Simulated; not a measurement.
This script for a ladder of methods at one geometry of C₂H₅Al, SMILES C=[CH][AlH2] with the program's Python interface holds a mistake.

`run_methods.py`:
```python
"""C2H5Al at several levels of theory."""

from pathlib import Path
import warnings

import dft
from ase import Atoms
import numpy as np

warnings.simplefilter("ignore", dft.DeckWarning)

atoms = Atoms(["C", "C", "Al", "H", "H", "H", "H", "H"], positions=[
    [-1.0345, 0.8171, -0.3482],
    [0.1387, 0.6499, 0.1201],
    [0.8671, -1.1635, 0.2428],
    [-1.6284, 0.0455, -0.696],
    [-1.4733, 1.8645, -0.4414],
    [0.7464, 1.5084, 0.447],
    [2.3989, -1.3722, 0.8425],
    [0.0771, -2.4069, -0.2226],
])
molecule = dft.Crystal.molecule_from_ase(atoms)

calc = molecule.calculation().basis(gaussian="cc-pVDZ").stress()

print("functional    E (Ha)        dipole (D)   HOMO (eV)  LUMO (eV)")
for name in ["hf", "r2scan", "cam_b3lyp", "r2scan0"]:
    summary = calc.functional(name).forces().orbitals().run(threads=1, runs_dir="runs").report
    lines = Path(summary["orbitals_path"]).read_text().splitlines()
    field_of = lambda key: [line.split("=")[1].strip() for line in lines if line.startswith(key)]
    orbitals = [(27.211386 * float(e), s, float(n)) for e, s, n in zip(field_of("Ene="), field_of("Spin="), field_of("Occup="))]
    homo = max(e for e, _, n in orbitals if n > 0.5)
    lumo = min(e for e, _, n in orbitals if n < 0.5)
    dipole = 4.803205 * np.linalg.norm(summary["charge_distribution"]["dipole_moment_e_ang"])
    print(f"{name:10s} {summary['free_energy_ev'] / 27.211386246:14.6f} {dipole:9.3f} {homo:11.3f} {lumo:10.3f}")
```

Output of `python run_methods.py`:
```text
functional    E (Ha)        dipole (D)   HOMO (eV)  LUMO (eV)
Traceback (most recent call last):
  File "run_methods.py", line 28, in <module>
    summary = calc.functional(name).forces().orbitals().run(threads=1, runs_dir="runs").report
              ~~~~~~~~~~~~~~~~~~~~~~~~~~~~~~~~~~~~~~~~~~~~~^^^^^^^^^^^^^^^^^^^^^^^^^^^^
  ...
dft.RefusalError: invalid value for `basis.gaussian`: such a run doesn't read output.stress; remove what it names
```
(Library frames cut from the traceback.)

What is wrong, and how is it mended?

The fault: a molecule has no stress. The correction:

```diff
--- before
+++ after
@@ -23,3 +23,3 @@
 
-calc = molecule.calculation().basis(gaussian="cc-pVDZ").stress()
+calc = molecule.calculation().basis(gaussian="cc-pVDZ")
```

With that change:

```console
$ python run_methods.py
functional    E (Ha)        dipole (D)   HOMO (eV)  LUMO (eV)
hf            -320.517056     1.028     -10.767      1.275
r2scan        -321.504688     1.065      -6.725     -2.107
cam_b3lyp     -321.538753     0.975      -9.068     -0.585
r2scan0       -321.495617     1.032      -7.894     -1.411
```

Notes:
- Total energies depend on the basis set; only differences at equal settings carry meaning.
- The geometry is a force-field or estimated start, not a minimum of this method, and the basis set is short of its limit. A lower total doesn't mark the better method: functionals have no common bound, and MP2 and coupled cluster aren't variational.
- Levels such as HOMO and LUMO are orbital energies: with these approximate functionals they aren't the ionisation energy and electron affinity, and their gap isn't the fundamental gap.
- For Al to Cl the sets with a tight d function, cc-pV(X+d)Z, are usual.
- Timing: 17 s on 1 thread of Arm Neoverse N1 (shared host), peak memory 0.21 GiB.
